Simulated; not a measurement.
Species: Ti, charge 1, quartet.

Quantity: second ionisation energy (Ti++ (triplet) against Ti+ (quartet)), in eV. Open shells are spin-unrestricted; no spin-orbit coupling. The -DK rows use spin-free X2C, correlate 3s3p of the metal (1s2s2p frozen) and give its partners the cc-pVXZ-DK valence sets. CBS(X,Y): correlation extrapolated as X^-3, Hartree-Fock from the larger set. A bracket is a step between two methods taken in the basis named. The functionals are non-relativistic, so their misses hold any scalar relativity. Open-shell metal atoms are single determinants, not pure terms.

Measured: 13.58 eV (NIST values in pymatgen's periodic table), between the lowest fine-structure levels.

What does PBE/def2-TZVPD give here, and how do the other levels compare?

PBE gives 14.36 eV, 0.78 eV above it. Errors of the others: r2SCAN/def2-TZVPD 0.60; B3LYP/def2-TZVPD 0.52; PBE0/def2-TZVPD 0.42; wB97M-V/def2-TZVPD 0.22; CCSD(T)/CBS(cc-pwCVTZ-DK,cc-pwCVQZ-DK) 0.00; CCSD(T)/CBS(cc-pwCVTZ-DK,cc-pwCVQZ-DK) + [CCSDT(Q) - CCSD(T)]/cc-pwCVTZ-DK 0.01 eV.
